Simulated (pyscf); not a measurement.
H₂N–SiH: (SMILES N[SiH]) [singlet] + NH₃ (SMILES N) → H₂N–Si:–NH₂ (SMILES N[Si]N) [singlet] + H₂ (SMILES [H][H]), a four-centre exchange (singlet surface; H–Si, H–N broken, N–Si, H–H formed). Structures and frequencies: ωB97X-D3(BJ)/def2-SVP in PySCF. Energies in eV from the separated reactants.

Small-basis levels: PySCF, no dispersion term, spherical d functions. AM1 to PM7: differences of heats of formation from MOPAC, which are fitted to 298 K values and so differ in kind from electronic energies by zero-point and thermal terms. GFN2-xTB: tblite. Cost: rough CPU time at the saddle relative to B3LYP/6-31G*, from one job on a shared machine, so ratios up to about 2 don't rank the levels (PBE isn't shown to cost more than B3LYP).

```csv
level,barrier,reaction energy,cost
HF/3-21G,1.17,-1.09,0.07
SVWN5/6-31G*,0.19,-0.88,1
PBE/6-31G*,0.69,-0.77,2
B3LYP/LANL2DZ,0.96,-0.97,0.7
B3LYP/def2-SVP,0.83,-0.71,1
GFN2-xTB,1.48,-0.48,–
AM1,1.00,-1.66,–
PM6,0.08,-2.02,–
PM7,0.28,-2.25,–
ωB97M-D3(BJ)/def2-TZVP,0.81,-0.82,–
```

Against the last row the barrier runs from -0.73 (PM6) to +0.67 eV (GFN2-xTB). ωB97M-D3(BJ)/def2-TZVP has limits of its own. On the reactant side the descent ends in an adduct with a N–Si contact (not fully relaxed), 0.65 eV under the separated species and 1.42 eV under the saddle at ωB97X-D3(BJ)/def2-TZVP. What is counted as formed (N–Si) is already present as a longer contact in the reactant adduct; forming that adduct is a step of its own. At the saddle there is also a short H–Si contact that neither side keeps. The same reactants have a lower saddle for an identity exchange, in which an H passes from NH₃ to the amino group and NH₃ + H₂N–SiH: [singlet] form again (barrier +0.15 eV at ωB97M-D3(BJ)/def2-TZVP, against +0.81 eV here). One saddle was located; it need not be the lowest between these sides.
